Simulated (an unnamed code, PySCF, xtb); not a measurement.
Dimer: H2O (SMILES O) (first 3 atoms) with CH4O (SMILES CO); geometry from B3LYP-D3(BJ)/def2-TZVP, rigid monomers moved along the line of their centres of mass till O1···H9 is 2.20 Å.
(charge 0, multiplicity 1):
```csv
atom,x (Å),y (Å),z (Å)
O,0.1449,-0.0084,-0.1527
H,-0.3232,-0.7063,-0.6240
H,-0.1457,0.8188,-0.5522
C,0.6466,-0.2644,3.7264
O,-0.5196,-0.0763,2.9482
H,1.1486,-1.2138,3.5024
H,0.3429,-0.2801,4.7735
H,1.3721,0.5478,3.5935
H,-0.2664,-0.0618,2.0126
```

Counterpoise-corrected where a basis set is named; no monomer relaxation.

Rows in 6-31G* carry no dispersion term and start afresh at each structure (6-31G* with six Cartesian d functions).

Programs: unnamed code (Gaussian orbitals); PySCF for 6-31G* rows, the dispersion terms; xtb for the GFN methods. Values without a source in brackets are computed.

Problem. One of these levels gives -19.4 kJ/mol for the interaction energy. Name it.
(A) GFN2-xTB
(B) B3LYP-D4/def2-TZVPPD
(C) B3LYP/6-31G*

Solution. B, B3LYP-D4/def2-TZVPPD. The others give -16.8 (GFN2-xTB), -21.4 (B3LYP/6-31G*)

The unnamed code is a program for electronic structure.
